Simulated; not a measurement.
# 1T (CdI2-type) PbI₂

Calculation: r²SCAN+rVV10 (PAW).

Cell: relaxed at this level.

```yaml
interlayer_binding_energy: 11.2 meV/Å²
layer_repeat_distance: 7.052 Å
gap_between_the_layers: 3.290 Å
```

Spin–orbit coupling is not included; with these elements it can move the gap by several tenths of an eV or more.

Computed values are for the static lattice.
